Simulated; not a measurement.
Nudged elastic band run: CH5BF

Input:

```yaml
crystal:
  periodic: [false, false, false]
  atoms:
    - { symbol: B, position_ang: [-0.004671, -0.002123, -0.437333] }
    - { symbol: F, position_ang: [-0.019745, -0.007417, 0.876515] }
    - { symbol: H, position_ang: [1.06967, -0.003765, -0.986001] }
    - { symbol: H, position_ang: [-1.066498, 0.00381, -1.009948] }
    - { symbol: C, position_ang: [0.005244, 0.001895, 3.984951] }
    - { symbol: H, position_ang: [-0.581265, -0.915253, 3.930248] }
    - { symbol: H, position_ang: [1.093947, -0.046583, 3.963442] }
    - { symbol: H, position_ang: [-0.496582, 0.969337, 3.969627] }
magnetization:
  spin_polarized: true
  initial_magnetization: 1
basis:
  gaussian: { orbitals: def2-SVP }
hamiltonian:
  xc: cam_b3lyp
  dispersion: d4
neb:
  order_check: false
  images: 7
  f_tol: 0.03
  max_iterations: 60
  final_atoms:
    - { symbol: B, position_ang: [-0.05661037, 0.36051047, 0.24707669] }
    - { symbol: F, position_ang: [-0.57187651, -0.49461506, 1.70812934] }
    - { symbol: H, position_ang: [1.14189281, 0.22934582, 0.31111797] }
    - { symbol: H, position_ang: [-0.80461377, -0.12088587, -0.5613222] }
    - { symbol: C, position_ang: [-0.02225376, -0.06671979, 2.93320702] }
    - { symbol: H, position_ang: [-0.46241016, -0.70347396, 3.70953232] }
    - { symbol: H, position_ang: [1.0657547, -0.19245322, 2.87559181] }
    - { symbol: H, position_ang: [-0.28978293, 0.9881926, 3.06816804] }
  initial_path:
    images:
      - { positions_ang: [[-0.004671, -0.002123, -0.437333], [-0.019745, -0.007417, 0.876515], [1.06967, -0.003765, -0.986001], [-1.066498, 0.00381, -1.009948], [0.005244, 0.001895, 3.984951], [-0.581265, -0.915253, 3.930248], [1.093947, -0.046583, 3.963442], [-0.496582, 0.969337, 3.969627]] }
      - { positions_ang: [[-0.00350951, -0.00141534, -0.32799968], [-0.01480951, -0.00554129, 1.04988629], [1.05986916, -0.00259775, -0.88825428], [-1.05750684, 0.00310314, -0.90620731], [0.00393795, 0.00128132, 3.78871325], [-0.57727589, -0.90673596, 3.8402258], [1.08176603, -0.04747382, 3.86519794], [-0.49237139, 0.95928069, 3.86993899]] }
      - { positions_ang: [[-0.00234802, -0.00070768, -0.21866636], [-0.00987402, -0.00366558, 1.22325757], [1.05006832, -0.00143049, -0.79050757], [-1.04851568, 0.00239628, -0.80246661], [0.0026319, 0.00066764, 3.59247551], [-0.57328678, -0.89821892, 3.7502036], [1.06958506, -0.04836464, 3.76695388], [-0.48816078, 0.94922438, 3.77025098]] }
      - { positions_ang: [[-0.00118652, -2.0e-08, -0.10933305], [-0.00493852, -0.00178987, 1.39662886], [1.04026747, -0.00026324, -0.69276085], [-1.03952452, 0.00168943, -0.69872592], [0.00132585, 5.396e-05, 3.39623776], [-0.56929767, -0.88970188, 3.6601814], [1.05740409, -0.04925546, 3.66870982], [-0.48395017, 0.93916807, 3.67056297]] }
      - { positions_ang: [[-2.503e-05, 0.00070764, 2.7e-07], [-3.03e-06, 8.585e-05, 1.57000015], [1.03046663, 0.00090401, -0.59501414], [-1.03053337, 0.00098257, -0.59498523], [1.981e-05, -0.00055971, 3.20000002], [-0.56530857, -0.88118484, 3.5701592], [1.04522311, -0.05014628, 3.57046576], [-0.47973956, 0.92911176, 3.57087497]] }
      - { positions_ang: [[-0.01417137, 0.09065835, 0.06176938], [-0.1429714, -0.12358938, 1.60453245], [1.05832318, 0.05801447, -0.36848111], [-0.97405347, -0.02948454, -0.58656947], [-0.00554859, -0.01709973, 3.13330177], [-0.53958397, -0.83675712, 3.60500248], [1.05035601, -0.08572302, 3.39674728], [-0.4322504, 0.94388197, 3.44519824]] }
      - { positions_ang: [[-0.0283177, 0.18060906, 0.12353848], [-0.28593977, -0.24726461, 1.63906474], [1.08617972, 0.11512492, -0.14194808], [-0.91757357, -0.05995165, -0.57815371], [-0.01111698, -0.03363975, 3.06660352], [-0.51385936, -0.7923294, 3.63984576], [1.05548891, -0.12129975, 3.22302879], [-0.38476124, 0.95865218, 3.3195215]] }
      - { positions_ang: [[-0.04246404, 0.27055976, 0.18530759], [-0.42890814, -0.37093983, 1.67359704], [1.11403626, 0.17223537, 0.08458494], [-0.86109367, -0.09041876, -0.56973795], [-0.01668537, -0.05017977, 2.99990527], [-0.48813476, -0.74790168, 3.67468904], [1.0606218, -0.15687649, 3.0493103], [-0.33727209, 0.97342239, 3.19384477]] }
      - { positions_ang: [[-0.05661037, 0.36051047, 0.24707669], [-0.57187651, -0.49461506, 1.70812934], [1.14189281, 0.22934582, 0.31111797], [-0.80461377, -0.12088587, -0.5613222], [-0.02225376, -0.06671979, 2.93320702], [-0.46241016, -0.70347396, 3.70953232], [1.0657547, -0.19245322, 2.87559181], [-0.28978293, 0.9881926, 3.06816804]] }
```

Run as:

```bash
$ dft run input.yaml --threads 2 --pin off --max-ram 3072MiB --backend cpu --events-out ev --progress --plain --runs-dir out
```

Output, in part (warnings, iteration lines):

```
NEB end point (image 0): max|allowed force component| = 1.478e-2 eV/Å (the criterion of neb.relax_end_points is 1.000e-2)
NEB end point (image 8): max|allowed force component| = 2.135e-2 eV/Å (the criterion of neb.relax_end_points is 1.000e-2)
NEB iter   1: max|band force component| = 7.116e0 eV/Å  barrier→ = 3.4498 eV  barrier← = 1.3081 eV  Δτ_max = 0.1904 Å  (461 SCF iters)
NEB iter   2: max|band force component| = 5.685e0 eV/Å  barrier→ = 2.6937 eV  barrier← = 0.5520 eV  Δτ_max = 0.2000 Å  (234 SCF iters)
NEB iter   3: max|band force component| = 6.266e0 eV/Å  barrier→ = 2.6572 eV  barrier← = 0.5155 eV  Δτ_max = 0.1014 Å  (233 SCF iters)
NEB iter   4: max|band force component| = 1.279e0 eV/Å  barrier→ = 2.5110 eV  barrier← = 0.3693 eV  Δτ_max = 0.1966 Å  (224 SCF iters)
NEB iter   5: max|band force component| = 1.087e0 eV/Å  barrier→ = 2.3936 eV  barrier← = 0.2519 eV  Δτ_max = 0.1290 Å  (221 SCF iters)
NEB iter   6: max|band force component| = 3.850e-1 eV/Å  barrier→ = 2.3470 eV  barrier← = 0.2054 eV  CI = image 5  Δτ_max = 0.1950 Å  (223 SCF iters)
NEB iter   7: max|band force component| = 1.272e0 eV/Å  barrier→ = 2.4316 eV  barrier← = 0.2900 eV  CI = image 5  Δτ_max = 0.1003 Å  (223 SCF iters)
NEB iter   8: max|band force component| = 1.239e0 eV/Å  barrier→ = 2.4831 eV  barrier← = 0.3415 eV  CI = image 5  Δτ_max = 0.2000 Å  (219 SCF iters)
NEB iter   9: max|band force component| = 1.575e0 eV/Å  barrier→ = 2.5328 eV  barrier← = 0.3911 eV  CI = image 5  Δτ_max = 0.1971 Å  (221 SCF iters)
NEB iter  10: max|band force component| = 2.058e0 eV/Å  barrier→ = 2.6114 eV  barrier← = 0.4697 eV  CI = image 5  Δτ_max = 0.2000 Å  (219 SCF iters)
NEB iter  11: max|band force component| = 3.337e0 eV/Å  barrier→ = 2.5699 eV  barrier← = 0.4282 eV  CI = image 5  Δτ_max = 0.0996 Å  (220 SCF iters)
NEB iter  12: max|band force component| = 1.819e0 eV/Å  barrier→ = 2.5181 eV  barrier← = 0.3765 eV  CI = image 5  Δτ_max = 0.1955 Å  (222 SCF iters)
NEB iter  13: max|band force component| = 1.463e0 eV/Å  barrier→ = 2.4023 eV  barrier← = 0.2607 eV  CI = image 5  Δτ_max = 0.1943 Å  (218 SCF iters)
NEB iter  14: max|band force component| = 1.171e0 eV/Å  barrier→ = 2.3196 eV  barrier← = 0.1779 eV  CI = image 5  Δτ_max = 0.1944 Å  (220 SCF iters)
NEB iter  15: max|band force component| = 1.125e0 eV/Å  barrier→ = 2.2909 eV  barrier← = 0.1492 eV  CI = image 5  Δτ_max = 0.0979 Å  (221 SCF iters)
NEB iter  16: max|band force component| = 1.213e0 eV/Å  barrier→ = 2.2834 eV  barrier← = 0.1417 eV  CI = image 5  Δτ_max = 0.2000 Å  (221 SCF iters)
NEB iter  17: max|band force component| = 5.431e0 eV/Å  barrier→ = 2.2892 eV  barrier← = 0.1475 eV  CI = image 5  Δτ_max = 0.1045 Å  (227 SCF iters)
NEB iter  18: max|band force component| = 1.640e0 eV/Å  barrier→ = 2.3061 eV  barrier← = 0.1645 eV  CI = image 5  Δτ_max = 0.1956 Å  (221 SCF iters)
NEB iter  19: max|band force component| = 2.248e0 eV/Å  barrier→ = 2.3113 eV  barrier← = 0.1697 eV  CI = image 5  Δτ_max = 0.1002 Å  (229 SCF iters)
NEB iter  20: max|band force component| = 4.243e0 eV/Å  barrier→ = 2.3012 eV  barrier← = 0.1595 eV  CI = image 5  Δτ_max = 0.0502 Å  (224 SCF iters)
NEB iter  21: max|band force component| = 2.277e0 eV/Å  barrier→ = 2.2860 eV  barrier← = 0.1443 eV  CI = image 5  Δτ_max = 0.1006 Å  (225 SCF iters)
NEB iter  22: max|band force component| = 1.188e0 eV/Å  barrier→ = 2.2526 eV  barrier← = 0.1110 eV  CI = image 5  Δτ_max = 0.1002 Å  (221 SCF iters)
NEB iter  23: max|band force component| = 2.750e0 eV/Å  barrier→ = 2.2233 eV  barrier← = 0.0817 eV  CI = image 5  Δτ_max = 0.0506 Å  (223 SCF iters)
NEB iter  24: max|band force component| = 7.465e-1 eV/Å  barrier→ = 2.2153 eV  barrier← = 0.0736 eV  CI = image 5  Δτ_max = 0.1000 Å  (223 SCF iters)
NEB iter  25: max|band force component| = 8.830e-1 eV/Å  barrier→ = 2.2247 eV  barrier← = 0.0831 eV  CI = image 5  Δτ_max = 0.2000 Å  (223 SCF iters)
NEB iter  26: max|band force component| = 5.680e0 eV/Å  barrier→ = 2.2051 eV  barrier← = 0.0634 eV  CI = image 5  Δτ_max = 0.1022 Å  (222 SCF iters)
NEB iter  27: max|band force component| = 2.129e0 eV/Å  barrier→ = 2.1855 eV  barrier← = 0.0439 eV  CI = image 6  Δτ_max = 0.2000 Å  (221 SCF iters)
NEB iter  28: max|band force component| = 1.897e0 eV/Å  barrier→ = 2.2000 eV  barrier← = 0.0584 eV  CI = image 6  Δτ_max = 0.1047 Å  (235 SCF iters)
NEB iter  29: max|band force component| = 2.558e0 eV/Å  barrier→ = 2.1986 eV  barrier← = 0.0570 eV  CI = image 6  Δτ_max = 0.0505 Å  (223 SCF iters)
NEB iter  30: max|band force component| = 5.077e-1 eV/Å  barrier→ = 2.1974 eV  barrier← = 0.0558 eV  CI = image 6  Δτ_max = 0.1001 Å  (225 SCF iters)
NEB iter  31: max|band force component| = 4.721e-1 eV/Å  barrier→ = 2.1928 eV  barrier← = 0.0512 eV  CI = image 6  Δτ_max = 0.0994 Å  (218 SCF iters)
NEB iter  32: max|band force component| = 7.393e-1 eV/Å  barrier→ = 2.1902 eV  barrier← = 0.0486 eV  CI = image 6  Δτ_max = 0.0510 Å  (217 SCF iters)
NEB iter  33: max|band force component| = 6.367e-1 eV/Å  barrier→ = 2.1869 eV  barrier← = 0.0453 eV  CI = image 6  Δτ_max = 0.0251 Å  (219 SCF iters)
NEB iter  34: max|band force component| = 4.429e-1 eV/Å  barrier→ = 2.1868 eV  barrier← = 0.0452 eV  CI = image 6  Δτ_max = 0.0125 Å  (226 SCF iters)
NEB iter  35: max|band force component| = 2.102e-1 eV/Å  barrier→ = 2.1862 eV  barrier← = 0.0445 eV  CI = image 6  Δτ_max = 0.0250 Å  (202 SCF iters)
NEB iter  36: max|band force component| = 2.848e-1 eV/Å  barrier→ = 2.1847 eV  barrier← = 0.0431 eV  CI = image 6  Δτ_max = 0.0125 Å  (228 SCF iters)
NEB iter  37: max|band force component| = 1.564e-1 eV/Å  barrier→ = 2.1840 eV  barrier← = 0.0424 eV  CI = image 6  Δτ_max = 0.0250 Å  (210 SCF iters)
NEB iter  38: max|band force component| = 6.228e-1 eV/Å  barrier→ = 2.1826 eV  barrier← = 0.0409 eV  CI = image 6  Δτ_max = 0.0125 Å  (226 SCF iters)
NEB iter  39: max|band force component| = 1.114e-1 eV/Å  barrier→ = 2.1823 eV  barrier← = 0.0407 eV  CI = image 6  Δτ_max = 0.0250 Å  (192 SCF iters)
NEB iter  40: max|band force component| = 8.169e-2 eV/Å  barrier→ = 2.1809 eV  barrier← = 0.0393 eV  CI = image 6  Δτ_max = 0.0250 Å  (229 SCF iters)
NEB iter  41: max|band force component| = 5.906e-1 eV/Å  barrier→ = 2.1795 eV  barrier← = 0.0378 eV  CI = image 6  Δτ_max = 0.0125 Å  (219 SCF iters)
NEB iter  42: max|band force component| = 1.349e-1 eV/Å  barrier→ = 2.1787 eV  barrier← = 0.0371 eV  CI = image 6  Δτ_max = 0.0250 Å  (209 SCF iters)
NEB iter  43: max|band force component| = 1.310e0 eV/Å  barrier→ = 2.1773 eV  barrier← = 0.0356 eV  CI = image 6  Δτ_max = 0.0125 Å  (224 SCF iters)
NEB iter  44: max|band force component| = 5.445e-1 eV/Å  barrier→ = 2.1765 eV  barrier← = 0.0349 eV  CI = image 6  Δτ_max = 0.0251 Å  (202 SCF iters)
NEB iter  45: max|band force component| = 3.172e-1 eV/Å  barrier→ = 2.1751 eV  barrier← = 0.0335 eV  CI = image 6  Δτ_max = 0.0251 Å  (223 SCF iters)
NEB iter  46: max|band force component| = 8.469e-1 eV/Å  barrier→ = 2.1749 eV  barrier← = 0.0332 eV  CI = image 6  Δτ_max = 0.0125 Å  (214 SCF iters)
NEB iter  47: max|band force component| = 1.817e-1 eV/Å  barrier→ = 2.1755 eV  barrier← = 0.0338 eV  CI = image 6  Δτ_max = 0.0250 Å  (201 SCF iters)
NEB iter  48: max|band force component| = 9.607e-2 eV/Å  barrier→ = 2.1759 eV  barrier← = 0.0342 eV  CI = image 6  Δτ_max = 0.0250 Å  (216 SCF iters)
NEB iter  49: max|band force component| = 2.616e-1 eV/Å  barrier→ = 2.1749 eV  barrier← = 0.0332 eV  CI = image 6  Δτ_max = 0.0125 Å  (218 SCF iters)
NEB iter  50: max|band force component| = 5.352e-2 eV/Å  barrier→ = 2.1746 eV  barrier← = 0.0329 eV  CI = image 6  Δτ_max = 0.0250 Å  (194 SCF iters)
NEB iter  51: max|band force component| = 5.555e-1 eV/Å  barrier→ = 2.1747 eV  barrier← = 0.0331 eV  CI = image 6  Δτ_max = 0.0126 Å  (216 SCF iters)
NEB iter  52: max|band force component| = 4.827e-1 eV/Å  barrier→ = 2.1744 eV  barrier← = 0.0327 eV  CI = image 6  Δτ_max = 0.0062 Å  (210 SCF iters)
NEB iter  53: max|band force component| = 2.539e-1 eV/Å  barrier→ = 2.1744 eV  barrier← = 0.0328 eV  CI = image 6  Δτ_max = 0.0125 Å  (179 SCF iters)
NEB iter  54: max|band force component| = 1.453e-1 eV/Å  barrier→ = 2.1743 eV  barrier← = 0.0327 eV  CI = image 6  Δτ_max = 0.0125 Å  (201 SCF iters)
NEB iter  55: max|band force component| = 3.987e-1 eV/Å  barrier→ = 2.1743 eV  barrier← = 0.0327 eV  CI = image 6  Δτ_max = 0.0062 Å  (210 SCF iters)
NEB iter  56: max|band force component| = 1.026e-1 eV/Å  barrier→ = 2.1743 eV  barrier← = 0.0327 eV  CI = image 6  Δτ_max = 0.0125 Å  (177 SCF iters)
NEB iter  57: max|band force component| = 4.784e-2 eV/Å  barrier→ = 2.1744 eV  barrier← = 0.0328 eV  CI = image 6  Δτ_max = 0.0125 Å  (194 SCF iters)
NEB iter  58: max|band force component| = 1.931e-1 eV/Å  barrier→ = 2.1746 eV  barrier← = 0.0329 eV  CI = image 6  Δτ_max = 0.0063 Å  (196 SCF iters)
NEB iter  59: max|band force component| = 8.219e-2 eV/Å  barrier→ = 2.1747 eV  barrier← = 0.0331 eV  CI = image 6  Δτ_max = 0.0063 Å  (177 SCF iters)
NEB iter  60: max|band force component| = 4.622e-2 eV/Å  barrier→ = 2.1748 eV  barrier← = 0.0332 eV  CI = image 6  Δτ_max = 0.0063 Å  (181 SCF iters)
Error: NEB band did not converge after 60 iterations: max|band force component| = 4.62e-2 eV/Å (threshold 3.0e-2); raise `neb.max_iterations` in a new run, which can start from the last band evaluated (`neb.initial_path`, with `crystal.atoms` and `neb.final_atoms` set to its first and last images), …
```

The run ended unconverged. The band didn't meet its force threshold, so its energies are provisional: the largest band force was still 0.05 eV/Å, and over the last iterations the top stayed at 2.17 eV. Neighbouring images lie up to 2.3 Å apart, so the band is torn or far too coarse. Inner images lie below an end point, which means an intermediate or an end that isn't the lowest structure nearby.

Final band (atoms are numbered from 1 in the order of the input):

```json
{"image": "0", "path coordinate (Å)": "0.00", "energy (eV)": "0.00", "F2–C5 (Å)": "3.11"}
{"image": "1", "path coordinate (Å)": "1.17", "energy (eV)": "-0.02", "F2–C5 (Å)": "3.22"}
{"image": "2", "path coordinate (Å)": "2.34", "energy (eV)": "-0.05", "F2–C5 (Å)": "3.38"}
{"image": "3", "path coordinate (Å)": "3.51", "energy (eV)": "-0.09", "F2–C5 (Å)": "3.33"}
{"image": "4", "path coordinate (Å)": "4.68", "energy (eV)": "-0.05", "F2–C5 (Å)": "2.79"}
{"image": "5", "path coordinate (Å)": "5.85", "energy (eV)": "2.17", "F2–C5 (Å)": "1.41"}
{"image": "6", "path coordinate (Å)": "7.02", "energy (eV)": "2.17", "F2–C5 (Å)": "1.41"}
{"image": "7", "path coordinate (Å)": "9.29", "energy (eV)": "2.15", "F2–C5 (Å)": "1.41"}
{"image": "8", "path coordinate (Å)": "11.57", "energy (eV)": "2.14", "F2–C5 (Å)": "1.41"}
```

Run time: 11 min on 2 threads of Arm Neoverse V1 (shared host), peak memory 0.17 GiB.
